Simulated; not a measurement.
Reaction: C2H4O2 (methyl formate, SMILES O=COC) + H+ → C2H5O2+ (SMILES C[OH+]C=O) (another site lies 23 kcal/mol lower at wB97M-V/def2-TZVPD)
Each species at its own B3LYP-D3(BJ)/def2-TZVP minimum, one conformer.

Wanted: proton affinity (electronic), positive where energy is released, in kJ/mol. Radicals and triplets start from unrestricted determinants; spin-orbit coupling is neglected. CBS(X,Y): correlation extrapolated as X^-3, Hartree-Fock from the larger set. A bracket is a step between two methods taken in the basis named. Functionals run without relativity, which enters their misses. Double hybrids freeze cores in their MP2 part. 'core' is core correlation in cc-pwCVTZ, 'X2C' scalar relativity in cc-pVTZ-DK, both at CCSD(T).

CCSD(T)/CBS(cc-pVTZ,cc-pVQZ) + [CCSDT(Q) - CCSD(T)]/cc-pVDZ + core + X2C gives 722.0 kJ/mol.

Problem. How far off this value is PBE/def2-TZVPD, in which direction, and which of these levels come nearer: r2SCAN/def2-TZVPD, B3LYP/def2-TZVPD, PBE0/def2-TZVPD, wB97M-V/def2-TZVPD, B2PLYP/def2-TZVPD, CCSD(T)/CBS(cc-pVTZ,cc-pVQZ) + core + X2C?

Solution. PBE gives 714.8 kJ/mol, 7.2 kJ/mol below it. Differences of the others: r2SCAN/def2-TZVPD -4.6; B3LYP/def2-TZVPD -2.3; PBE0/def2-TZVPD -7.0; wB97M-V/def2-TZVPD -12.6; B2PLYP/def2-TZVPD -5.0; CCSD(T)/CBS(cc-pVTZ,cc-pVQZ) + core + X2C -0.4 kJ/mol. Nearer than PBE: r2SCAN/def2-TZVPD, B3LYP/def2-TZVPD, PBE0/def2-TZVPD, B2PLYP/def2-TZVPD, CCSD(T)/CBS(cc-pVTZ,cc-pVQZ) + core + X2C.
